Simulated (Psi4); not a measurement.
**P2H2 (phosphanylidenephosphane): BP86/6-311+G(d,p) (sweep point 7)**

What is the vertical ionisation energy of P2H2 (phosphanylidenephosphane) at BP86/6-311+G** (sweep point 7)? 

The calculation is run with Psi4 1.11.

### 1 The system as given

P2H2 has 4 atoms, charge 0, and is taken as a singlet. As SMILES, `[H]/P=P/[H]`. The coordinates come from a GFN2-xTB relaxation.

Bond lengths: P1–P2 2.016 Å, P1–H3 1.403 Å, P2–H4 1.403 Å. Angles: P1–P2–H4 94.8°, P2–P1–H3 94.8°.

### 2 A single-point energy at BP86/6-311+G(d,p) (sweep point 7)

The input, job.inp:

```
memory 1600 mb

molecule {
  0 1
  P     -0.024370    -1.003630     0.088350
  P      0.024420     1.003540    -0.088260
  H      1.037260    -1.067570     1.003320
  H     -1.037310     1.067660    -1.003410
  symmetry c1
}

set basis 6-311+G**
set puream true
set scf_type pk
set dft_radial_points 99
set dft_spherical_points 590

E = energy("bp86")
print_variables()
```

Started as:

```console
$ psi4 -n 1 job.inp job.out
```

job.out:

```text
Psi4 1.11 release

   => Loading Basis Set <=

    Name: 6-311+G**
    Role: ORBITAL
    Keyword: BASIS

         ---------------------------------------------------------
                                   SCF
                              RKS Reference
                        1 Threads,   1525 MiB Core
         ---------------------------------------------------------

  ==> Geometry <==

    Molecular point group: c1
    Full point group: C1

    Geometry (in Angstrom), charge = 0, multiplicity = 1:

       Center              X                  Y                   Z               Mass
    ------------   -----------------  -----------------  -----------------  -----------------
         P           -0.024393424367    -1.003587836140     0.088307836140    30.973761998420
         P            0.024396575633     1.003582163860    -0.088302163860    30.973761998420
         H            1.037236575633    -1.067527836140     1.003277836140     1.007825032230
         H           -1.037333424367     1.067702163860    -1.003452163860     1.007825032230

  Running in c1 symmetry.

  Rotational constants: A =      4.46369  B =      0.25685  C =      0.24288 [cm^-1]
  Rotational constants: A = 133818.05404  B =   7700.28263  C =   7281.29556 [MHz]
  Nuclear repulsion =   76.759456495580409

  Charge       = 0
  Multiplicity = 1
  Electrons    = 32
  Nalpha       = 16
  Nbeta        = 16

  ==> Algorithm <==

  SCF Algorithm Type is PK.
  DIIS enabled.
  MOM disabled.
  Fractional occupation disabled.
  Guess Type is SAD.
  Energy threshold   = 1.00e-06
  Density threshold  = 1.00e-06
  Integral threshold = 1.00e-12

  ==> Primary Basis <==

  Basis Set: 6-311+G**
    Blend: 6-311+G**
    Number of shells: 36
    Number of basis functions: 72
    Number of Cartesian functions: 74
    Spherical Harmonics?: true
    Max angular momentum: 2

  ==> DFT Potential <==

   => LibXC <=

    Version 7.1.2

   => Composite Functional: BP86 <=

    BP86 GGA Exchange-Correlation Functional

    Deriv               =              1
    GGA                 =           TRUE
    Meta                =          FALSE

    Exchange Hybrid     =          FALSE
    MP2 Hybrid          =          FALSE

   => Exchange Functionals <=

    1.0000     XC_GGA_X_B88

   => Correlation Functionals <=

    1.0000     XC_GGA_C_P86

   => LibXC Density Thresholds  <==

    XC_GGA_C_P86:  1.00E-15
    XC_GGA_X_B88:  1.00E-15

   => Molecular Quadrature <=

    Radial Scheme          =       TREUTLER
    Pruning Scheme         =           NONE
    Nuclear Scheme         =       TREUTLER

    Blocking Scheme        =         OCTREE
    BS radius alpha        =              1
    Pruning alpha          =              1
    Radial Points          =             99
    Spherical Points       =            590
    Total Points           =         226897
    Total Blocks           =           1720
    Max Points             =            256
    Max Functions          =             71
    Weights Tolerance      =       1.00E-15

  ==> Integral Setup <==

  Using in-core PK algorithm.
   Calculation information:
      Number of atoms:                   4
      Number of AO shells:              36
      Number of primitives:             62
      Number of atomic orbitals:        74
      Number of basis functions:        72

      Integral cutoff                 1.00e-12
      Number of threads:                 1

  Performing in-core PK
  Using 6909012 doubles for integral storage.
  We computed 203178 shell quartets total.
  Whereas there are 222111 unique shell quartets.

  ==> DiskJK: Disk-Based J/K Matrices <==

    J tasked:                  Yes
    K tasked:                   No
    wK tasked:                  No
    Memory [MiB]:              775
    Schwarz Cutoff:          1E-12

  Cached 100.0% of DFT collocation blocks in 0.361 [GiB].

  Minimum eigenvalue in the overlap matrix is 9.0192264648E-04.
  Reciprocal condition number of the overlap matrix is 1.5801717791E-04.
    Using symmetric orthogonalization.

  ==> Pre-Iterations <==

  SCF Guess: Superposition of Atomic Densities via on-the-fly atomic UHF (no occupation information).

   -------------------------
    Irrep   Nso     Nmo
   -------------------------
     A         72      72
   -------------------------
    Total      72      72
   -------------------------

  ==> Iterations <==

                        Total Energy        Delta E     RMS |[F,P]|

   @RKS iter SAD:  -683.70559853165548   -6.83706e+02   0.00000e+00
   @RKS iter   1:  -683.85517398976469   -1.49575e-01   8.66017e-03 ADIIS/DIIS
   @RKS iter   2:  -683.85302887905084    2.14511e-03   7.44218e-03 ADIIS/DIIS
   @RKS iter   3:  -683.96415361239531   -1.11125e-01   1.00681e-03 ADIIS/DIIS
   @RKS iter   4:  -683.96817138576159   -4.01777e-03   1.12257e-04 ADIIS/DIIS
   @RKS iter   5:  -683.96821641860299   -4.50328e-05   2.85802e-05 DIIS
   @RKS iter   6:  -683.96821581823747    6.00366e-07   2.94754e-05 DIIS
   @RKS iter   7:  -683.96821938982634   -3.57159e-06   4.06738e-06 DIIS
   @RKS iter   8:  -683.96821945526779   -6.54414e-08   4.98323e-07 DIIS
  Energy and wave function converged.

  ==> Post-Iterations <==

   Electrons on quadrature grid:
      Ntotal   =   32.0000001092 ; deviation = 1.092e-07

    Orbital Energies [Eh]
    ---------------------

    Doubly Occupied:

       1A    -76.353052     2A    -76.353040     3A     -6.327751
       4A     -6.327634     5A     -4.545126     6A     -4.545034
       7A     -4.543232     8A     -4.542722     9A     -4.539953
      10A     -4.539470    11A     -0.645189    12A     -0.506690
      13A     -0.334595    14A     -0.333639    15A     -0.262267
      16A     -0.237623

    Virtual:

      17A     -0.141643    18A     -0.022937    19A     -0.013376
      20A      0.007174    21A      0.025369    22A      0.034458
      23A      0.038804    24A      0.053716    25A      0.062538
      26A      0.069267    27A      0.081746    28A      0.113174
      29A      0.202958    30A      0.247330    31A      0.263860
      32A      0.268659    33A      0.285772    34A      0.294307
      35A      0.350424    36A      0.364958    37A      0.438184
      38A      0.468942    39A      0.473405    40A      0.531412
      41A      0.572782    42A      0.588435    43A      0.650194
      44A      0.739560    45A      0.784531    46A      0.807288
      47A      0.855040    48A      1.096234    49A      1.340686
      50A      1.351508    51A      1.369633    52A      1.390711
      53A      1.457491    54A      1.473503    55A      1.546769
      56A      1.574012    57A      1.647917    58A      1.657874
      59A      1.983293    60A      2.000364    61A      2.476752
      62A      2.516443    63A      6.575830    64A      6.818133
      65A     13.594988    66A     13.620901    67A     13.637814
      68A     13.648194    69A     13.685308    70A     13.724414
      71A    162.030153    72A    162.302425

    Final Occupation by Irrep:
              A
    DOCC [    16 ]
    NA   [    16 ]
    NB   [    16 ]

  @RKS Final Energy:  -683.96821945526779

   => Energetics <=

    Nuclear Repulsion Energy =             76.7594564955804088
    One-Electron Energy =               -1098.0041211850746095
    Two-Electron Energy =                 384.5599721816474812
    DFT Exchange-Correlation Energy =     -47.2835269474210662
    Empirical Dispersion Energy =           0.0000000000000000
    VV10 Nonlocal Energy =                  0.0000000000000000
    Total Energy =                       -683.9682194552677856

Computation Completed

Properties will be evaluated at   0.000000,   0.000000,   0.000000 [a0]

Properties computed using the SCF density matrix

 Multipole Moments:

 ------------------------------------------------------------------------------------
     Multipole            Electronic (a.u.)      Nuclear  (a.u.)        Total (a.u.)
 ------------------------------------------------------------------------------------

 L = 1.  Multiply by 2.5417464519 to convert [e a0] to [Debye]
 Dipole X            :          0.0001413           -0.0000937            0.0000476
 Dipole Y            :         -0.0001978            0.0001686           -0.0000292
 Dipole Z            :          0.0002136           -0.0001686            0.0000450
 Magnitude           :                                                    0.0000717

 ------------------------------------------------------------------------------------

	total time  =          3 seconds =       0.05 minutes

  Variable Map:
  ----------------------------------------------------------------------------
  "CURRENT ENERGY"              =>    -683.968219455268
  "CURRENT REFERENCE ENERGY"    =>    -683.968219455268
  "DD SOLVATION ENERGY"         =>       0.000000000000
  "DFT FUNCTIONAL TOTAL ENERGY" =>    -683.968219455268
  "DFT TOTAL ENERGY"            =>    -683.968219455268
  "DFT VV10 ENERGY"             =>       0.000000000000
  "DFT XC ENERGY"               =>     -47.283526947421
  "GRID ELECTRONS ALPHA"        =>      16.000000054576
  "GRID ELECTRONS BETA"         =>      16.000000054576
  "GRID ELECTRONS TOTAL"        =>      32.000000109151
  "NUCLEAR REPULSION ENERGY"    =>      76.759456495580
  "ONE-ELECTRON ENERGY"         =>   -1098.004121185075
  "PCM POLARIZATION ENERGY"     =>       0.000000000000
  "PE ENERGY"                   =>       0.000000000000
  "SCF ITERATION ENERGY"        =>    -683.968219455268
  "SCF ITERATIONS"              =>       8.000000000000
  "SCF TOTAL ENERGY"            =>    -683.968219455268
  "TWO-ELECTRON ENERGY"         =>     384.559972181647
  "XC GRID RADIAL POINTS"       =>      99.000000000000
  "XC GRID SPHERICAL POINTS"    =>     590.000000000000
  "XC GRID TOTAL POINTS"        =>  226897.000000000000

  Array Variable Map:
  ----------------------------------------------------------------------------
  "CURRENT DIPOLE"              =>       0.000047640680 ... 0.000044991805 1 by 3
  "SCF DIPOLE"                  =>       0.000047640680 ... 0.000044991805 1 by 3
  "SCF TOTAL ENERGIES"          =>    -683.705598531655 ... -683.968219455268 1 by 9

    Psi4 run time: 0:00:02.85
```

It took 3.6 s on 1 thread of Intel Xeon 6975P-C (Granite Rapids), shared host; peak memory 0.63 GiB.

### 3 The doublet cation

The input, calc.in:

```
memory 1.6 GB

molecule {
  1 2
  P     -0.024370    -1.003630     0.088350
  P      0.024420     1.003540    -0.088260
  H      1.037260    -1.067570     1.003320
  H     -1.037310     1.067660    -1.003410
  symmetry c1
}

set basis 6-311+G**
set reference uks
set puream true
set scf_type pk
set dft_radial_points 99
set dft_spherical_points 590
set maxiter 150

E = energy("bp86")
```

Started as:

```console
$ psi4 calc.in calc.out -n 1
```

calc.out:

```text
Psi4 1.11 release

   => Loading Basis Set <=

    Name: 6-311+G**
    Role: ORBITAL
    Keyword: BASIS

         ---------------------------------------------------------
                                   SCF
                              UKS Reference
                        1 Threads,   1525 MiB Core
         ---------------------------------------------------------

  ==> Geometry <==

    Molecular point group: c1
    Full point group: C1

    Geometry (in Angstrom), charge = 1, multiplicity = 2:

       Center              X                  Y                   Z               Mass
    ------------   -----------------  -----------------  -----------------  -----------------
         P           -0.024393424367    -1.003587836140     0.088307836140    30.973761998420
         P            0.024396575633     1.003582163860    -0.088302163860    30.973761998420
         H            1.037236575633    -1.067527836140     1.003277836140     1.007825032230
         H           -1.037333424367     1.067702163860    -1.003452163860     1.007825032230

  Running in c1 symmetry.

  Rotational constants: A =      4.46369  B =      0.25685  C =      0.24288 [cm^-1]
  Rotational constants: A = 133818.05404  B =   7700.28263  C =   7281.29556 [MHz]
  Nuclear repulsion =   76.759456495580409

  Charge       = 1
  Multiplicity = 2
  Electrons    = 31
  Nalpha       = 16
  Nbeta        = 15

  ==> Algorithm <==

  SCF Algorithm Type is PK.
  DIIS enabled.
  MOM disabled.
  Fractional occupation disabled.
  Guess Type is SAD.
  Energy threshold   = 1.00e-06
  Density threshold  = 1.00e-06
  Integral threshold = 1.00e-12

  ==> Primary Basis <==

  Basis Set: 6-311+G**
    Blend: 6-311+G**
    Number of shells: 36
    Number of basis functions: 72
    Number of Cartesian functions: 74
    Spherical Harmonics?: true
    Max angular momentum: 2

  ==> DFT Potential <==

   => LibXC <=

    Version 7.1.2

   => Composite Functional: BP86 <=

    BP86 GGA Exchange-Correlation Functional

    Deriv               =              1
    GGA                 =           TRUE
    Meta                =          FALSE

    Exchange Hybrid     =          FALSE
    MP2 Hybrid          =          FALSE

   => Exchange Functionals <=

    1.0000     XC_GGA_X_B88

   => Correlation Functionals <=

    1.0000     XC_GGA_C_P86

   => LibXC Density Thresholds  <==

    XC_GGA_C_P86:  1.00E-15
    XC_GGA_X_B88:  1.00E-15

   => Molecular Quadrature <=

    Radial Scheme          =       TREUTLER
    Pruning Scheme         =           NONE
    Nuclear Scheme         =       TREUTLER

    Blocking Scheme        =         OCTREE
    BS radius alpha        =              1
    Pruning alpha          =              1
    Radial Points          =             99
    Spherical Points       =            590
    Total Points           =         226897
    Total Blocks           =           1720
    Max Points             =            256
    Max Functions          =             71
    Weights Tolerance      =       1.00E-15

  ==> Integral Setup <==

  Using in-core PK algorithm.
   Calculation information:
      Number of atoms:                   4
      Number of AO shells:              36
      Number of primitives:             62
      Number of atomic orbitals:        74
      Number of basis functions:        72

      Integral cutoff                 1.00e-12
      Number of threads:                 1

  Performing in-core PK
  Using 6909012 doubles for integral storage.
  We computed 203178 shell quartets total.
  Whereas there are 222111 unique shell quartets.

  ==> DiskJK: Disk-Based J/K Matrices <==

    J tasked:                  Yes
    K tasked:                   No
    wK tasked:                  No
    Memory [MiB]:              775
    Schwarz Cutoff:          1E-12

  Cached 100.0% of DFT collocation blocks in 0.361 [GiB].

  Minimum eigenvalue in the overlap matrix is 9.0192264648E-04.
  Reciprocal condition number of the overlap matrix is 1.5801717791E-04.
    Using symmetric orthogonalization.

  ==> Pre-Iterations <==

  SCF Guess: Superposition of Atomic Densities via on-the-fly atomic UHF (no occupation information).

   -------------------------
    Irrep   Nso     Nmo
   -------------------------
     A         72      72
   -------------------------
    Total      72      72
   -------------------------

  ==> Iterations <==

                        Total Energy        Delta E     RMS |[F,P]|

   @UKS iter SAD:  -683.70559853165548   -6.83706e+02   0.00000e+00
   @UKS iter   1:  -683.56165894039270    1.43940e-01   7.15217e-03 ADIIS/DIIS
   @UKS iter   2:  -683.57811033268035   -1.64514e-02   4.71475e-03 ADIIS/DIIS
   @UKS iter   3:  -683.61031082237503   -3.22005e-02   7.12523e-04 ADIIS/DIIS
   @UKS iter   4:  -683.61225170241835   -1.94088e-03   6.15810e-05 DIIS
   @UKS iter   5:  -683.61221027441843    4.14280e-05   1.19709e-04 ADIIS/DIIS
   @UKS iter   6:  -683.61225786528246   -4.75909e-05   5.29307e-05 DIIS
   @UKS iter   7:  -683.61226936611945   -1.15008e-05   3.79019e-06 DIIS
   @UKS iter   8:  -683.61226943551389   -6.93944e-08   1.07547e-06 DIIS
   @UKS iter   9:  -683.61226944057660   -5.06270e-09   1.31507e-07 DIIS
  Energy and wave function converged.

  ==> Post-Iterations <==

   Electrons on quadrature grid:
      Nalpha   =   16.0000000672 ; deviation = 6.721e-08
      Nbeta    =   15.0000000238 ; deviation = 2.379e-08
      Ntotal   =   31.0000000910 ; deviation = 9.099e-08

   @Spin Contamination Metric:   3.641493838E-03
   @S^2 Expected:                7.500000000E-01
   @S^2 Observed:                7.536414938E-01
   @S   Expected:                5.000000000E-01
   @S   Observed:                5.000000000E-01

    Orbital Energies [Eh]
    ---------------------

    Alpha Occupied:

       1A    -76.639324     2A    -76.639310     3A     -6.610933
       4A     -6.610824     5A     -4.829670     6A     -4.828799
       7A     -4.826636     8A     -4.826547     9A     -4.823833
      10A     -4.823714    11A     -0.908247    12A     -0.768190
      13A     -0.600694    14A     -0.587529    15A     -0.515029
      16A     -0.508478

    Alpha Virtual:

      17A     -0.390610    18A     -0.252625    19A     -0.238458
      20A     -0.192741    21A     -0.145448    22A     -0.108331
      23A     -0.103187    24A     -0.098975    25A     -0.087815
      26A     -0.071029    27A     -0.058499    28A     -0.019676
      29A      0.032253    30A      0.069295    31A      0.091540
      32A      0.094008    33A      0.099693    34A      0.121776
      35A      0.133933    36A      0.160849    37A      0.192660
      38A      0.214264    39A      0.222757    40A      0.264681
      41A      0.321059    42A      0.350717    43A      0.396349
      44A      0.470234    45A      0.532905    46A      0.536519
      47A      0.607342    48A      0.830574    49A      1.091590
      50A      1.108589    51A      1.126560    52A      1.141459
      53A      1.200503    54A      1.225788    55A      1.298806
      56A      1.321273    57A      1.386522    58A      1.394851
      59A      1.740206    60A      1.755019    61A      2.234069
      62A      2.274112    63A      6.297947    64A      6.540192
      65A     13.315787    66A     13.341655    67A     13.353086
      68A     13.365382    69A     13.401067    70A     13.441540
      71A    161.744503    72A    162.016791

    Beta Occupied:

       1A    -76.637126     2A    -76.637112     3A     -6.608701
       4A     -6.608590     5A     -4.825072     6A     -4.824983
       7A     -4.824395     8A     -4.823331     9A     -4.821865
      10A     -4.821782    11A     -0.897758    12A     -0.752960
      13A     -0.579096    14A     -0.577197    15A     -0.502592

    Beta Virtual:

      16A     -0.474835    17A     -0.379028    18A     -0.232538
      19A     -0.226910    20A     -0.184026    21A     -0.140914
      22A     -0.104768    23A     -0.102732    24A     -0.095849
      25A     -0.083696    26A     -0.067679    27A     -0.057375
      28A     -0.019384    29A      0.036803    30A      0.072735
      31A      0.092861    32A      0.099530    33A      0.112121
      34A      0.124017    35A      0.149407    36A      0.168374
      37A      0.214959    38A      0.229671    39A      0.243244
      40A      0.276396    41A      0.334282    42A      0.357633
      43A      0.414369    44A      0.485279    45A      0.549553
      46A      0.554994    47A      0.618279    48A      0.847976
      49A      1.105435    50A      1.119472    51A      1.137433
      52A      1.156852    53A      1.213391    54A      1.232495
      55A      1.306862    56A      1.330624    57A      1.409487
      58A      1.413639    59A      1.754006    60A      1.769258
      61A      2.247577    62A      2.287814    63A      6.303703
      64A      6.546370    65A     13.318235    66A     13.344316
      67A     13.360032    68A     13.370858    69A     13.408260
      70A     13.446929    71A    161.747163    72A    162.019452

    Final Occupation by Irrep:
              A
    DOCC [    15 ]
    SOCC [     1 ]
    NA   [    16 ]
    NB   [    15 ]

  @UKS Final Energy:  -683.61226944057660

   => Energetics <=

    Nuclear Repulsion Energy =             76.7594564955804088
    One-Electron Energy =               -1089.2834731165728499
    Two-Electron Energy =                 375.8984376032421437
    DFT Exchange-Correlation Energy =     -46.9866904228262072
    Empirical Dispersion Energy =           0.0000000000000000
    VV10 Nonlocal Energy =                  0.0000000000000000
    Total Energy =                       -683.6122694405765969

  UHF NO Occupations:
  HONO-2 :   14  A 1.9998711
  HONO-1 :   15  A 1.9984849
  HONO-0 :   16  A 1.0000000
  LUNO+0 :   17  A 0.0015151
  LUNO+1 :   18  A 0.0001289
  LUNO+2 :   19  A 0.0001066
  LUNO+3 :   20  A 0.0000433

Computation Completed

Properties will be evaluated at   0.000000,   0.000000,   0.000000 [a0]

Properties computed using the SCF density matrix

 Multipole Moments:

 ------------------------------------------------------------------------------------
     Multipole            Electronic (a.u.)      Nuclear  (a.u.)        Total (a.u.)
 ------------------------------------------------------------------------------------

 L = 1.  Multiply by 2.5417464519 to convert [e a0] to [Debye]
 Dipole X            :          0.0000837           -0.0000937           -0.0000100
 Dipole Y            :         -0.0001052            0.0001686            0.0000635
 Dipole Z            :          0.0001004           -0.0001686           -0.0000683
 Magnitude           :                                                    0.0000938

 ------------------------------------------------------------------------------------

	total time  =          5 seconds =       0.08 minutes

    Psi4 run time: 0:00:04.13
```

Wall time 5.1 s (1 thread of Intel Xeon 6975P-C (Granite Rapids), shared host); peak memory 0.64 GiB.

### 4 Outcome

At BP86/6-311+G** (sweep point 7):

| quantity | value |
| --- | --- |
| singlet P2H2: total energy | -683.96822 Eh |
| singlet P2H2: dipole moment | 0.00 D |
| singlet P2H2: HOMO energy | -6.47 eV |
| singlet P2H2: LUMO energy | -3.85 eV |
| singlet P2H2: HOMO–LUMO gap | 2.61 eV |
| doublet cation: total energy | -683.61227 Eh |
| doublet cation: HOMO energy (highest over α and β) | -13.68 eV |
| doublet cation: LUMO energy (lowest over α and β) | -12.92 eV |
| doublet cation: ⟨S²⟩ | 0.754 |
| vertical ionisation energy (to the doublet cation) | 9.686 eV |

In words: The vertical ionisation energy comes to 9.69 eV (223 kcal/mol). −ε(HOMO) before ionisation, 6.47 eV, is 3.22 eV below this ionisation energy.
